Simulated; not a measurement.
Stretching the Be1–H2 bond in BeH (multiplicity 2 held). Energies count from the point at 1.347 Å.


Unrestricted levels (U-) break spin symmetry where that is lower. Active spaces are followed from rest. Curves can end on different states.

Cores are frozen in the correlated methods.

The values were computed with an electronic-structure code (Gaussian basis) for Hartree–Fock, density functionals and correlated methods. Values without a source in brackets are computed.

Q: One of these levels gives 41.80 kcal/mol for the energy at R = 5.390 Å. Name it.
(A) SC-NEVPT2 on CASSCF(3,5)/cc-pVDZ
(B) CASSCF(3,5)/cc-pVDZ
(C) U-HF/cc-pVDZ

A: A, SC-NEVPT2 on CASSCF(3,5)/cc-pVDZ. The others give 48.88 (U-HF/cc-pVDZ), 37.82 (CASSCF(3,5)/cc-pVDZ)

The program is an electronic-structure code.
